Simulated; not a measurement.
Starting geometry of a relaxation: CH2F2, start shape: square planar, trans F/H, F/H.

```xyz
5

C     -0.0514    -0.0514     0.0000
F      1.2630    -0.0514     0.0000
F     -0.0514     1.2630     0.0000
H     -1.1088    -0.0514     0.0000
H     -0.0514    -1.1088     0.0000
```
Charge 0, spin multiplicity 1.

The numbers are results of PBE/def2-TZVP, restricted, not measurements.

After 9 energy evaluations the energy has fallen by 169.5 kJ/mol and the intended bonds are there, in a shape that is four-coordinate with largest angles of 171° and 171°, trans F/H, F/H. The end point (C2v): saddle of order 2, 1980i, 460i cm⁻¹. The lowest imaginary mode moves mainly H4, H5. The symmetry of the start probably held the run here.
Pushed off the saddle, the structure relaxes by a further 548.7 kJ/mol and now the bonds are those of the previous point, in a shape that is tetrahedral (now against before: C–F 1.37 against 1.53 Å; sorted bond angles differing by up to 62°). The end point (C2v): minimum.

Final distances C1–F2 1.371 Å, C1–F3 1.371 Å, C1–H4 1.102 Å, C1–H5 1.102 Å; angles at C1 109, 109, 109, 109, 109, 113°.

Bonds are judged by distance (1.2 times the sum of covalent radii, 1.32 for bridging hydrogen, 1.5 where pieces are held stiffly; atoms across a flat four-ring of two O, N, S or halogen bridges, and doubly bridged s-block atoms, are not joined).
